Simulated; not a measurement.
Molecule: CH5O3Si, net charge 0, doublet state. It need not be the lowest isomer of its formula. 
Coordinates optimised at B3LYP-D3(BJ)/def2-TZVP:
SMILES: O[Si](C)(O)[O]
```xyz
10

C      1.7613     0.3270     0.1913
Si    -0.0524    -0.0312    -0.0013
O     -0.0489    -1.4561    -0.8624
O     -0.9405     1.0777    -0.8326
O     -0.7158    -0.1054     1.4900
H      1.8562     1.2903     0.6995
H      2.2685     0.3843    -0.7712
H      2.2488    -0.4333     0.8015
H     -0.9082     1.0401    -1.7922
H     -1.6577     0.0639     1.5740
```
Charge 0, spin multiplicity 2.


Quantity: enthalpy of formation at 298 K (from the atomisation energy, B3LYP-D3(BJ)/def2-TZVP harmonic zero-point and thermal terms from the program, and the atoms' enthalpies of formation in the G2/97 table, which holds older values for B and Si; no spin-orbit terms, and no core term in the frozen-core levels), in kJ/mol. Valence correlation only, unless marked. Open shells are spin-unrestricted. No spin-orbit coupling. Non-relativistic unless marked X2C. The coupled-cluster limit lacks core correlation, which all-electron functionals hold. CBS(X,Y): correlation extrapolated as X^-3; Hartree-Fock from the larger set.

| level | program | enthalpy of formation at 298 K (kJ/mol) |
|---|---|---|
| PBE/def2-TZVPD | unnamed code | -798.2 |
| BLYP-D4/def2-TZVPD | unnamed code + dftd4 | -754.3 |

Q: Predict the CCSD(T)/CBS(cc-pV(T+d)Z,cc-pV(Q+d)Z) result.

A: -776.2 kJ/mol
